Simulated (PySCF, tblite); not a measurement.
# C2H6S: deprotonation

Wanted: deprotonation for C2H6S (`CCS`).

Computed with tblite 0.8.0 and PySCF 2.14.0 and routines of our own; the level stands in each step. Atoms count from 0.

## 1. The starting structure

9 atoms, charge 0, multiplicity 1; geometry from: start built from the parent or by distance geometry.

## 2. Optimising the geometry with GFN2-xTB

Job settings and geometry (Å):

```
{"job": {"kind": "relax", "xc": "GFN2-xTB", "basis": "xTB"}, "charge": 0, "multiplicity": 1}
C     -0.773000     0.505700     0.106500
C      0.104000    -0.671000    -0.109800
S      1.795300    -0.449100     0.563800
H     -1.741500     0.313700    -0.459900
H     -0.370400     1.443500    -0.281900
H     -1.106400     0.607700     1.174500
H     -0.388700    -1.527900     0.422800
H      0.099100    -0.931400    -1.162500
H      2.408800     0.720800     0.123500
```

On the command line:

```sh
$ OMP_NUM_THREADS=1 python redox_run.py task.json out
```

This one command runs all jobs of the session in turn.

What it wrote:

```text
step      E/eV     max force
  0    -287.43004    2.490
  1    -287.56071    1.157
  2    -287.62527    0.925
  3    -287.68248    0.825
  4    -287.74421    0.643
  5    -287.77505    0.540
  6    -287.79021    0.323
  7    -287.79843    0.351
  8    -287.80785    0.315
  9    -287.81731    0.306
 10    -287.82429    0.236
 11    -287.82961    0.234
 12    -287.83515    0.212
 13    -287.83983    0.253
 14    -287.84247    0.189
 15    -287.84353    0.102
 16    -287.84417    0.102
 17    -287.84491    0.117
 18    -287.84560    0.095
 19    -287.84605    0.065
 20    -287.84632    0.050
 21    -287.84656    0.061
 22    -287.84678    0.047
 23    -287.84694    0.036
 24    -287.84703    0.024
 25    -287.84709    0.027
 26    -287.84718    0.030
 27    -287.84729    0.040
 28    -287.84748    0.049
 29    -287.84775    0.051
 30    -287.84803    0.058
 31    -287.84827    0.052
 32    -287.84847    0.047
 33    -287.84865    0.039
 34    -287.84882    0.040
 35    -287.84895    0.031
 36    -287.84901    0.019
 37    -287.84905    0.018
 38    -287.84908    0.016
 39    -287.84912    0.017
 40    -287.84914    0.010
 41    -287.84915    0.009
```

The steps of the relaxation: (not every step is listed)

```tsv
step	energy from step 0 (eV)	largest force (eV/Å)
0	0.0000	2.4901
1	-0.1307	1.1568
2	-0.1952	0.9248
3	-0.2524	0.8245
4	-0.3142	0.6430
5	-0.3450	0.5397
6	-0.3602	0.3230
7	-0.3684	0.3513
8	-0.3778	0.3147
10	-0.3942	0.2363
12	-0.4051	0.2118
14	-0.4124	0.1895
16	-0.4141	0.1021
18	-0.4156	0.0953
20	-0.4163	0.0504
22	-0.4167	0.0471
24	-0.4170	0.0241
26	-0.4171	0.0303
28	-0.4174	0.0488
30	-0.4180	0.0577
32	-0.4184	0.0465
34	-0.4188	0.0398
36	-0.4190	0.0189
37	-0.4190	0.0181
38	-0.4190	0.0160
39	-0.4191	0.0175
40	-0.4191	0.0104
41	-0.4191	0.0094
```

Distances of close pairs at the start and the end, largest changes first:

```tsv
bond	before (Å)	after (Å)	change (Å)
S2–H8	1.392	1.332	-0.061
C0–H3	1.138	1.088	-0.050
C0–H5	1.123	1.088	-0.036
C1–H6	1.123	1.089	-0.033
C0–C1	1.483	1.516	+0.032
C1–H7	1.084	1.090	+0.006
C1–S2	1.834	1.829	-0.005
C0–H4	1.092	1.089	-0.003
```

The next job starts from the end point, and lists it.

## 3. Vibrational analysis with GFN2-xTB

Job settings and geometry (Å):

```
{"job": {"kind": "ir", "xc": "GFN2-xTB", "basis": "xTB"}, "charge": 0, "multiplicity": 1}
C     -0.801359     0.520280     0.106046
C      0.108670    -0.672378    -0.111070
S      1.728238    -0.467832     0.714714
H     -1.768702     0.333489    -0.356235
H     -0.373855     1.418226    -0.336695
H     -0.949450     0.694942     1.169360
H     -0.312130    -1.573648     0.333340
H      0.294829    -0.851137    -1.170109
H      2.100882     0.610046     0.027530
```

What it wrote:

```text
mode    cm-1     km/mol
  1     199.4     28.19
  2     237.1     12.13
  3     311.6      2.61
  4     679.5      1.15
  5     750.7      4.96
  6     850.6     14.10
  7    1018.0      6.35
  8    1057.9      3.89
  9    1092.2      3.80
 10    1227.6      1.76
 11    1261.6     20.58
 12    1407.6      5.01
 13    1451.4      0.07
 14    1487.6      7.06
 15    1494.0      1.83
 16    2434.3    137.33
 17    2981.5     14.75
 18    3006.7      4.47
 19    3026.4     35.03
 20    3029.9     25.49
 21    3042.5     16.57
ZPE 191.691  H(298)-E 206.578  G(298)-E 121.344 kJ/mol  S 285.88 J/(mol K)
```

The strongest bands and the atoms that carry them (share of the mass-weighted mode):

```tsv
cm⁻¹	km/mol	atoms
199	28.2	H8 67 %, H5 12 %, H4 10 %
851	14.1	H8 41 %, H4 17 %, H6 13 %
1262	20.6	H6 41 %, H7 30 %, C1 19 %
2434	137.3	H8 97 %
2982	14.8	H7 91 %
3026	35.0	H3 74 %, H4 14 %
3030	25.5	H4 70 %, H3 18 %
3042	16.6	H5 91 %
```

## 4. Optimising the geometry at PBE0-D3(BJ)/ma-def2-SVP

Settings changed since step 3:

```diff
@@ -1,2 +1,2 @@
-{"job": {"kind": "ir", "xc": "GFN2-xTB", "basis": "xTB"}, "charge": 0, "multiplicity": 1}
+{"job": {"xc": "PBE0", "basis": "ma-def2-SVP", "d3": "d3bj", "grid": 1, "kind": "geom"}, "charge": 0, "multiplicity": 1}
 C     -0.801359     0.520280     0.106046
```

What it wrote:

```text
step   0  E = -477.60117087  max force = 0.012026
step   1  E = -477.60215157  max force = 0.002781
step   2  E = -477.60218309  max force = 0.000204
step   3  E = -477.60218415  max force = 0.000061
optimisation converged
```

Wall time 13 s (1 thread of Arm Neoverse N1, shared host).

Relaxation path:

```tsv
step	energy from step 0 (eV)	largest force component (eV/Å)
0	0.0000	0.6184
1	-0.0267	0.1430
2	-0.0275	0.0105
3	-0.0276	0.0031
```

Close pairs (by a distance rule), those that changed most:

```tsv
bond	before (Å)	after (Å)	change (Å)
S2–H8	1.332	1.351	+0.019
C0–H3	1.088	1.102	+0.014
C0–H4	1.089	1.101	+0.013
C0–H5	1.088	1.100	+0.012
C1–H6	1.089	1.101	+0.012
C1–H7	1.090	1.101	+0.011
C1–S2	1.829	1.822	-0.008
C0–C1	1.516	1.516	-0.000
```

The next job starts from the end point, and lists it.

```tsv
at the end point	value
point group (found at 0.08 Å tolerance)	C1
rotational constants (GHz, main isotopes)	29.014, 5.264, 4.835
dipole moment (D)	1.84
```

## 5. Harmonic vibrations (C₂H₆S): PBE0-D3(BJ)/ma-def2-SVP

Job settings and geometry (Å):

```
{"job": {"xc": "PBE0", "basis": "ma-def2-SVP", "d3": "d3bj", "grid": 2, "kind": "hessian"}, "charge": 0, "multiplicity": 1}
C     -0.808932     0.520682     0.106690
C      0.120023    -0.658427    -0.103907
S      1.741722    -0.493886     0.709518
H     -1.785419     0.333049    -0.368775
H     -0.394743     1.440456    -0.334924
H     -0.976336     0.708660     1.177505
H     -0.303140    -1.575835     0.333603
H      0.276719    -0.862738    -1.173991
H      2.155942     0.596108     0.027355
```

What it wrote:

```text
coarse grid: 7520 points
cycle   1  E = -477.5376513512  dE =  2.406e-02  |g| = 2.329e-01  |ddm| = 2.828e+00
cycle   2  E = -477.5400385226  dE = -2.387e-03  |g| = 2.322e-01  |ddm| = 7.592e-01
cycle   3  E = -477.5549748498  dE = -1.494e-02  |g| = 2.327e-02  |ddm| = 3.688e-01
cycle   4  E = -477.5550827141  dE = -1.079e-04  |g| = 1.333e-02  |ddm| = 6.420e-02
cycle   5  E = -477.5551319055  dE = -4.919e-05  |g| = 2.771e-03  |ddm| = 2.126e-02
cycle   6  E = -477.5551337696  dE = -1.864e-06  |g| = 5.459e-04  |ddm| = 3.622e-03
final grid: 66400 points
cycle   7  E = -477.6021959694  dE = -1.085e-05  |g| = 6.566e-03  |ddm| = 2.587e-02
cycle   8  E = -477.6021891591  dE =  6.810e-06  |g| = 8.218e-03  |ddm| = 1.782e-02
cycle   9  E = -477.6022074556  dE = -1.830e-05  |g| = 5.220e-04  |ddm| = 1.017e-02
cycle  10  E = -477.6022075301  dE = -7.449e-08  |g| = 1.050e-04  |ddm| = 7.941e-04
cycle  11  E = -477.6022075329  dE = -2.791e-09  |g| = 2.000e-05  |ddm| = 1.681e-04
cycle  12  E = -477.6022075330  dE = -1.014e-10  |g| = 6.659e-06  |ddm| = 3.416e-05
cycle  13  E = -477.6022075330  dE = -1.489e-11  |g| = 8.285e-07  |ddm| = 1.269e-05
converged SCF energy = -477.6022075330

mode    cm-1
  1     220.7
  2     265.4
  3     333.6
  4     677.4
  5     738.5
  6     873.5
  7     999.0
  8    1075.6
  9    1119.1
 10    1267.5
 11    1297.9
 12    1393.0
 13    1453.0
 14    1462.2
 15    1470.3
 16    2709.1
 17    3052.8
 18    3086.5
 19    3139.8
 20    3148.1
 21    3166.4
ZPE 197.082  H(298)-E 211.699  G(298)-E 127.073 kJ/mol  S 283.84 J/(mol K)
```

Wall time 2 min (1 thread of Arm Neoverse N1, shared host); peak memory 1.3 GiB.

Zero-point energy 197.08 kJ/mol (xTB gave 191.69).

## 6. Single point (C₂H₆S): wB97X-D3(BJ)/ma-def2-TZVP

Geometry: PBE0-D3(BJ)/ma-def2-SVP.

Settings changed since step 5:

```diff
@@ -1,2 +1,2 @@
-{"job": {"xc": "PBE0", "basis": "ma-def2-SVP", "d3": "d3bj", "grid": 2, "kind": "hessian"}, "charge": 0, "multiplicity": 1}
+{"job": {"kind": "sp", "xc": "wB97X", "basis": "ma-def2-TZVP", "d3": "d3bj", "grid": 2}, "charge": 0, "multiplicity": 1}
 C     -0.808932     0.520682     0.106690
```

What it wrote:

```text
coarse grid: 7520 points
cycle   1  E = -478.1035457269  dE =  1.038e-01  |g| = 2.353e-01  |ddm| = 1.923e+00
cycle   2  E = -478.1186544893  dE = -1.511e-02  |g| = 1.460e-01  |ddm| = 6.289e-01
cycle   3  E = -478.1234856828  dE = -4.831e-03  |g| = 2.992e-02  |ddm| = 2.129e-01
cycle   4  E = -478.1237538428  dE = -2.682e-04  |g| = 1.025e-02  |ddm| = 5.504e-02
cycle   5  E = -478.1237916544  dE = -3.781e-05  |g| = 3.258e-03  |ddm| = 1.718e-02
cycle   6  E = -478.1237959048  dE = -4.250e-06  |g| = 7.516e-04  |ddm| = 1.206e-02
final grid: 66400 points
cycle   7  E = -478.1207111965  dE = -2.409e-05  |g| = 2.792e-03  |ddm| = 2.234e-02
cycle   8  E = -478.1207120783  dE = -8.819e-07  |g| = 2.192e-03  |ddm| = 3.584e-03
cycle   9  E = -478.1207131302  dE = -1.052e-06  |g| = 1.760e-04  |ddm| = 1.634e-03
cycle  10  E = -478.1207131449  dE = -1.473e-08  |g| = 9.260e-05  |ddm| = 5.222e-04
cycle  11  E = -478.1207131476  dE = -2.635e-09  |g| = 2.010e-05  |ddm| = 1.153e-04
converged SCF energy = -478.1207131476
```

Wall time 11 s (1 thread of Arm Neoverse N1, shared host); peak memory 0.57 GiB.

The fields below are evaluated on a grid from the run's orbitals.

Frontier orbitals at wB97X/ma-def2-TZVP, with the share of their density that lies nearest to each atom:

```tsv
orbital	energy (eV)	lies on
HOMO	-9.28	S2 77 %; H8 10 %
LUMO	1.17	H6, H7, H8 about 16 % each; H3, H4 about 14 % each; S2 10 %
```

ELF in a plane through or near 4 of the atoms.

Values, 10 rows by 14 columns:
```
0.00 0.00 0.00 0.00 0.00 0.00 0.00 0.00 0.00 0.00 0.00 0.00 0.00 0.00
0.00 0.00 0.00 0.00 0.00 0.00 0.00 0.00 0.00 0.00 0.00 0.00 0.00 0.00
0.00 0.00 0.01 0.24 0.44 0.08 0.00 0.11 0.40 0.13 0.00 0.00 0.00 0.00
0.00 0.00 0.12 0.92 0.98 0.68 0.01 0.66 0.90 0.55 0.04 0.00 0.00 0.00
0.00 0.07 0.31 0.78 0.88 0.50 0.16 0.52 0.20 0.50 0.53 0.20 0.00 0.00
0.00 0.39 0.81 0.91 0.59 0.81 0.44 0.92 0.43 0.95 0.99 0.82 0.02 0.00
0.00 0.27 0.82 0.89 0.64 0.36 0.37 0.58 0.18 0.45 0.94 0.46 0.00 0.00
0.00 0.00 0.10 0.19 0.03 0.08 0.71 0.81 0.15 0.00 0.01 0.00 0.00 0.00
0.00 0.00 0.00 0.00 0.00 0.01 0.13 0.17 0.01 0.00 0.00 0.00 0.00 0.00
0.00 0.00 0.00 0.00 0.00 0.00 0.00 0.00 0.00 0.00 0.00 0.00 0.00 0.00
```
The map spans 9.0 Å across and 8.2 Å up, centred on the molecule. Atoms in the plane (x, y in Å): C0 (0.9, 0.3), C1 (-0.3, -0.6), H3 (1.8, -0.2), H8 (-1.9, 1.1).

On the surface of density 0.002 e/bohr³ the electrostatic potential runs from -1.04 V near S2 to 1.10 V near H8.

## 7. Geometry optimisation with GFN2-xTB

This step treats C₂H₅S−, `CC[S-]`.

Job settings and geometry (Å):

```
{"job": {"kind": "relax", "xc": "GFN2-xTB", "basis": "xTB"}, "charge": -1, "multiplicity": 1}
C     -0.792700     0.514600     0.101400
C      0.109300    -0.649800    -0.126900
S      1.759200    -0.501500     0.712700
H     -1.787900     0.347700    -0.389400
H     -0.398000     1.436600    -0.323600
H     -0.987300     0.706900     1.168700
H     -0.302700    -1.570000     0.322600
H      0.288200    -0.853700    -1.169000
```

What it wrote:

```text
step      E/eV     max force
  0    -279.33731    1.824
  1    -279.39529    0.538
  2    -279.40398    0.258
  3    -279.40798    0.187
  4    -279.41232    0.292
  5    -279.41574    0.247
  6    -279.41750    0.101
  7    -279.41823    0.072
  8    -279.41874    0.081
  9    -279.41918    0.069
 10    -279.41948    0.054
 11    -279.41968    0.046
 12    -279.41988    0.045
 13    -279.42011    0.057
 14    -279.42030    0.041
 15    -279.42037    0.018
 16    -279.42039    0.013
 17    -279.42041    0.012
 18    -279.42042    0.010
```

Along the way:

```tsv
step	energy from step 0 (eV)	largest force (eV/Å)
0	0.0000	1.8240
1	-0.0580	0.5379
2	-0.0667	0.2575
3	-0.0707	0.1866
4	-0.0750	0.2917
5	-0.0784	0.2472
6	-0.0802	0.1014
7	-0.0809	0.0724
8	-0.0814	0.0814
9	-0.0819	0.0690
10	-0.0822	0.0540
11	-0.0824	0.0459
12	-0.0826	0.0455
13	-0.0828	0.0565
14	-0.0830	0.0410
15	-0.0831	0.0185
16	-0.0831	0.0129
17	-0.0831	0.0116
18	-0.0831	0.0099
```

Distances of close pairs at the start and the end, largest changes first:

```tsv
bond	before (Å)	after (Å)	change (Å)
C1–S2	1.857	1.808	-0.050
C0–C1	1.490	1.525	+0.034
C0–H3	1.122	1.096	-0.026
C1–H7	1.077	1.101	+0.024
C0–H5	1.102	1.089	-0.012
C1–H6	1.104	1.101	-0.003
C0–H4	1.089	1.090	+0.000
```

The next job starts from the end point, and lists it.

## 8. Vibrational analysis with GFN2-xTB

Job settings and geometry (Å):

```
{"job": {"kind": "ir", "xc": "GFN2-xTB", "basis": "xTB"}, "charge": -1, "multiplicity": 1}
C     -0.806823     0.515039     0.099478
C      0.125183    -0.675071    -0.099198
S      1.727707    -0.433750     0.701300
H     -1.778508     0.348703    -0.380099
H     -0.354004     1.411715    -0.322490
H     -0.964001     0.686448     1.163828
H     -0.345403    -1.582407     0.310041
H      0.283856    -0.839890    -1.176272
```

What it wrote:

```text
mode    cm-1     km/mol
  1     212.3      1.05
  2     295.4      6.58
  3     684.4      4.60
  4     784.7      0.87
  5    1004.4      2.79
  6    1008.9      0.78
  7    1048.8      3.01
  8    1242.7      3.15
  9    1264.6     76.49
 10    1389.7      1.28
 11    1487.7     13.63
 12    1499.6      0.28
 13    1515.8      0.88
 14    2799.9    108.84
 15    2840.9     90.93
 16    2898.2    197.26
 17    3000.9     64.20
 18    3010.6     35.14
ZPE 167.416  H(298)-E 180.801  G(298)-E 98.367 kJ/mol  S 276.48 J/(mol K)
```

The strongest bands and the atoms that carry them (share of the mass-weighted mode):

```tsv
cm⁻¹	km/mol	atoms
295	6.6	C0 31 %, S2 26 %, C1 17 %
1265	76.5	H6 36 %, H7 36 %, C1 16 %
1488	13.6	H7 46 %, H6 45 %
2800	108.8	H7 46 %, H6 44 %
2841	90.9	H6 49 %, H7 47 %
2898	197.3	H3 92 %
3001	64.2	H4 52 %, H5 39 %
3011	35.1	H5 54 %, H4 41 %
```

## 9. Relaxing the molecule at PBE0-D3(BJ)/ma-def2-SVP

This step treats C₂H₅S−, `CC[S-]`.

Settings changed since step 8:

```diff
@@ -1,2 +1,2 @@
-{"job": {"kind": "ir", "xc": "GFN2-xTB", "basis": "xTB"}, "charge": -1, "multiplicity": 1}
+{"job": {"xc": "PBE0", "basis": "ma-def2-SVP", "d3": "d3bj", "grid": 1, "kind": "geom"}, "charge": -1, "multiplicity": 1}
 C     -0.806823     0.515039     0.099478
```

What it wrote:

```text
step   0  E = -477.02815781  max force = 0.010947
step   1  E = -477.02898615  max force = 0.001967
step   2  E = -477.02899703  max force = 0.000107
optimisation converged
```

It took 8.8 s on 1 thread of Arm Neoverse N1, shared host.

The steps of the relaxation:

```tsv
step	energy from step 0 (eV)	largest force component (eV/Å)
0	0.0000	0.5629
1	-0.0225	0.1011
2	-0.0228	0.0055
```

Close pairs (by a distance rule), those that changed most:

```tsv
bond	before (Å)	after (Å)	change (Å)
C1–S2	1.808	1.822	+0.015
C0–H3	1.096	1.111	+0.014
C0–H5	1.089	1.103	+0.013
C0–H4	1.090	1.103	+0.013
C1–H6	1.101	1.108	+0.007
C1–H7	1.101	1.108	+0.007
C0–C1	1.525	1.524	-0.001
```

The final coordinates are the input of the step that follows.

```tsv
at the end point	value
point group (found at 0.08 Å tolerance)	Cs
rotational constants (GHz, main isotopes)	32.174, 5.396, 4.904
```

## 10. Harmonic vibrations (C₂H₅S−, CC[S-], multiplicity 1): PBE0-D3(BJ)/ma-def2-SVP

Job settings and geometry (Å):

```
{"job": {"xc": "PBE0", "basis": "ma-def2-SVP", "d3": "d3bj", "grid": 2, "kind": "hessian"}, "charge": -1, "multiplicity": 1}
C     -0.805212     0.509960     0.094098
C      0.138676    -0.672401    -0.089337
S      1.760949    -0.448964     0.710191
H     -1.786813     0.346912    -0.399176
H     -0.353744     1.426921    -0.320157
H     -0.979627     0.695629     1.167098
H     -0.359102    -1.580413     0.305168
H      0.269549    -0.848953    -1.175415
```

What it wrote:

```text
coarse grid: 6896 points
cycle   1  E = -476.9004932296  dE = -2.222e-02  |g| = 4.394e-01  |ddm| = 2.661e+00
cycle   2  E = -476.8059064634  dE =  9.459e-02  |g| = 6.745e-01  |ddm| = 1.692e+01
cycle   3  E = -476.9806701767  dE = -1.748e-01  |g| = 6.197e-02  |ddm| = 1.584e+01
cycle   4  E = -476.9814797217  dE = -8.095e-04  |g| = 3.767e-02  |ddm| = 1.568e-01
cycle   5  E = -476.9818651959  dE = -3.855e-04  |g| = 5.447e-03  |ddm| = 1.572e-01
cycle   6  E = -476.9818723936  dE = -7.198e-06  |g| = 2.710e-03  |ddm| = 2.951e-02
final grid: 61024 points
cycle   7  E = -477.0289841436  dE = -2.983e-07  |g| = 9.681e-03  |ddm| = 4.444e-02
cycle   8  E = -477.0289554870  dE =  2.866e-05  |g| = 1.396e-02  |ddm| = 3.852e-02
cycle   9  E = -477.0290100131  dE = -5.453e-05  |g| = 3.972e-04  |ddm| = 2.419e-02
cycle  10  E = -477.0290100586  dE = -4.549e-08  |g| = 1.105e-04  |ddm| = 1.300e-03
cycle  11  E = -477.0290100622  dE = -3.615e-09  |g| = 2.526e-05  |ddm| = 3.968e-04
cycle  12  E = -477.0290100625  dE = -2.567e-10  |g| = 3.976e-06  |ddm| = 1.463e-04
cycle  13  E = -477.0290100625  dE = -8.527e-12  |g| = 7.502e-07  |ddm| = 2.252e-05
converged SCF energy = -477.0290100625

mode    cm-1
  1     274.1
  2     331.0
  3     687.1
  4     760.9
  5     980.2
  6     997.8
  7    1062.1
  8    1245.9
  9    1249.1
 10    1356.1
 11    1438.0
 12    1447.9
 13    1463.7
 14    2967.5
 15    2985.1
 16    3013.3
 17    3085.4
 18    3125.9
ZPE 170.296  H(298)-E 183.376  G(298)-E 101.642 kJ/mol  S 274.14 J/(mol K)
```

It took 92 s on 1 thread of Arm Neoverse N1, shared host; peak memory 1.2 GiB.

Zero-point energy 170.30 kJ/mol (xTB gave 167.42).

## 11. Single point (C2H5S−, CC[S-], multiplicity 1): wB97X-D3(BJ)/ma-def2-TZVP

Geometry: PBE0-D3(BJ)/ma-def2-SVP.

Settings changed since step 10:

```diff
@@ -1,2 +1,2 @@
-{"job": {"xc": "PBE0", "basis": "ma-def2-SVP", "d3": "d3bj", "grid": 2, "kind": "hessian"}, "charge": -1, "multiplicity": 1}
+{"job": {"kind": "sp", "xc": "wB97X", "basis": "ma-def2-TZVP", "d3": "d3bj", "grid": 2}, "charge": -1, "multiplicity": 1}
 C     -0.805212     0.509960     0.094098
```

What it wrote:

```text
coarse grid: 6896 points
cycle   1  E = -477.4638891201  dE =  2.167e-02  |g| = 4.332e-01  |ddm| = 1.815e+00
cycle   2  E = -477.5115180612  dE = -4.763e-02  |g| = 3.577e-01  |ddm| = 1.193e+00
cycle   3  E = -477.5428527918  dE = -3.133e-02  |g| = 3.420e-02  |ddm| = 4.440e-01
cycle   4  E = -477.5431936548  dE = -3.409e-04  |g| = 1.221e-02  |ddm| = 7.746e-02
cycle   5  E = -477.5432557559  dE = -6.210e-05  |g| = 6.350e-03  |ddm| = 3.817e-02
cycle   6  E = -477.5432714328  dE = -1.568e-05  |g| = 1.431e-03  |ddm| = 1.369e-02
cycle   7  E = -477.5432730565  dE = -1.624e-06  |g| = 3.971e-04  |ddm| = 7.331e-03
final grid: 61024 points
cycle   8  E = -477.5403584983  dE = -2.188e-05  |g| = 2.560e-03  |ddm| = 2.209e-02
cycle   9  E = -477.5403591859  dE = -6.876e-07  |g| = 2.062e-03  |ddm| = 3.607e-03
cycle  10  E = -477.5403601283  dE = -9.424e-07  |g| = 1.819e-04  |ddm| = 1.594e-03
cycle  11  E = -477.5403601436  dE = -1.528e-08  |g| = 1.033e-04  |ddm| = 5.287e-04
cycle  12  E = -477.5403601472  dE = -3.587e-09  |g| = 2.202e-05  |ddm| = 1.538e-04
converged SCF energy = -477.5403601472
```

It took 9.9 s on 1 thread of Arm Neoverse N1, shared host; peak memory 0.56 GiB.

## 12. Single point (C2H6S): wB97X-D3(BJ)/ma-def2-TZVP in cyclohexane

Geometry: PBE0-D3(BJ)/ma-def2-SVP.

Job settings and geometry (Å):

```
{"job": {"kind": "sp", "xc": "wB97X", "basis": "ma-def2-TZVP", "d3": "d3bj", "grid": 2, "solvent": "cyclohexane"}, "charge": 0, "multiplicity": 1}
C     -0.808932     0.520682     0.106690
C      0.120023    -0.658427    -0.103907
S      1.741722    -0.493886     0.709518
H     -1.785419     0.333049    -0.368775
H     -0.394743     1.440456    -0.334924
H     -0.976336     0.708660     1.177505
H     -0.303140    -1.575835     0.333603
H      0.276719    -0.862738    -1.173991
H      2.155942     0.596108     0.027355
```

What it wrote:

```text
final grid: 66400 points
cycle   1  E = -478.1226610902  dE = -1.043e-04  |g| = 5.436e-03  |ddm| = 1.085e-01
cycle   2  E = -478.1226713765  dE = -1.029e-05  |g| = 3.303e-03  |ddm| = 2.186e-02
cycle   3  E = -478.1226740119  dE = -2.635e-06  |g| = 7.815e-04  |ddm| = 6.785e-03
cycle   4  E = -478.1226744010  dE = -3.891e-07  |g| = 3.013e-04  |ddm| = 4.628e-03
cycle   5  E = -478.1226744490  dE = -4.803e-08  |g| = 8.297e-05  |ddm| = 1.095e-03
cycle   6  E = -478.1226744519  dE = -2.934e-09  |g| = 1.467e-05  |ddm| = 1.816e-04
converged SCF energy = -478.1226744519
```

It took 7.1 s on 1 thread of Arm Neoverse N1, shared host; peak memory 0.59 GiB.

## 13. Single point (C₂H₅S−, CC[S-], multiplicity 1): wB97X-D3(BJ)/ma-def2-TZVP in cyclohexane

Geometry: PBE0-D3(BJ)/ma-def2-SVP.

Job settings and geometry (Å):

```
{"job": {"kind": "sp", "xc": "wB97X", "basis": "ma-def2-TZVP", "d3": "d3bj", "grid": 2, "solvent": "cyclohexane"}, "charge": -1, "multiplicity": 1}
C     -0.805212     0.509960     0.094098
C      0.138676    -0.672401    -0.089337
S      1.760949    -0.448964     0.710191
H     -1.786813     0.346912    -0.399176
H     -0.353744     1.426921    -0.320157
H     -0.979627     0.695629     1.167098
H     -0.359102    -1.580413     0.305168
H      0.269549    -0.848953    -1.175415
```

What it wrote:

```text
final grid: 61024 points
cycle   1  E = -477.5907055904  dE = -1.045e-03  |g| = 1.760e-02  |ddm| = 1.888e-01
cycle   2  E = -477.5908108466  dE = -1.053e-04  |g| = 1.088e-02  |ddm| = 6.999e-02
cycle   3  E = -477.5908395179  dE = -2.867e-05  |g| = 1.942e-03  |ddm| = 1.809e-02
cycle   4  E = -477.5908424853  dE = -2.967e-06  |g| = 5.637e-04  |ddm| = 1.653e-02
cycle   5  E = -477.5908427408  dE = -2.555e-07  |g| = 2.040e-04  |ddm| = 5.547e-03
cycle   6  E = -477.5908427607  dE = -1.993e-08  |g| = 6.543e-05  |ddm| = 7.234e-04
cycle   7  E = -477.5908427666  dE = -5.884e-09  |g| = 1.877e-05  |ddm| = 5.547e-04
converged SCF energy = -477.5908427666
```

It took 6.5 s on 1 thread of Arm Neoverse N1, shared host; peak memory 0.58 GiB.

[end of part 1 of 2]
